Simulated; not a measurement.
A nudged elastic band was laid between two geometries of C₃H₄O (8 atoms, charge 0, multiplicity 1).

All numbers below come from RKS PBE-D4/STO-3G.

```
movable images  : 5
climbing image  : yes
spring          : 5.0 eV/Å²
optimiser       : quadratic models (default)
start path      : through a guess of the saddle point
force threshold : 0.03 eV/Å
iteration limit : 60
end points      : relaxed
```

First end point:

```xyz
8
Properties=species:S:1:pos:R:3
O -0.863 1.527 -0.820
C -0.181 0.547 -0.102
C 0.552 0.251 0.962
C 0.238 -0.912 0.007
H -1.236 0.992 -1.626
H 1.059 0.536 1.888
H 1.030 -1.314 -0.661
H -0.507 -1.684 0.295
```

Last end point:

```xyz
8
Properties=species:S:1:pos:R:3
O -0.633 0.827 -0.837
C -0.163 0.315 0.525
C 1.026 0.386 -0.490
C 0.335 -0.996 -0.006
H -0.547 1.863 -0.741
H -0.591 0.736 1.453
H -0.306 -1.621 -0.654
H 0.970 -1.566 0.693
```

(1) What changes between the two ends?

(2) What energy profile does the band end with?

(3) What is the geometry of the highest image?

Results:

(1) Bonds broken: C3–H6. Bonds formed: C2–H6.

(2) The forces met the threshold. The highest image is number 2 of 0 to 6, 3.34 eV above the first end and 1.19 eV above the last; the last end lies 2.15 eV above the first. Neighbouring images differ by up to 2.4 eV, so the band resolves the path poorly. A vibrational analysis at the climbing image gives one clearly imaginary mode, 801i cm⁻¹: a first-order saddle point. The orbitals stay closed-shell, which can raise the energy where a bond breaks towards radicals; this wasn't checked here. Limits of this set-up: minimal basis.

| image | path coordinate (Å) | energy (eV) | C3–H6 (Å) | C2–H6 (Å) |
| --- | --- | --- | --- | --- |
| 0 | 0.00 | 0.00 | 1.09 | 2.34 |
| 1 | 0.92 | 0.95 | 1.10 | 2.01 |
| 2 | 1.84 | 3.34 | 1.52 | 1.26 |
| 3 | 2.63 | 2.89 | 2.19 | 1.12 |
| 4 | 3.42 | 2.88 | 2.32 | 1.11 |
| 5 | 4.21 | 2.67 | 2.45 | 1.11 |
| 6 | 5.00 | 2.15 | 2.55 | 1.11 |

(3) 
```xyz
8
Properties=species:S:1:pos:R:3
O -0.504 1.519 -0.819
C 0.084 0.528 -0.012
C 1.318 0.145 0.739
C 0.268 -0.956 0.077
H -1.371 1.053 -1.154
H -0.003 0.702 1.237
H 0.715 -1.462 -0.794
H -0.415 -1.586 0.670
```

Run time: 2.1 min on 1 thread of Arm Neoverse V1, with other jobs on the host, peak memory 0.08 GiB.
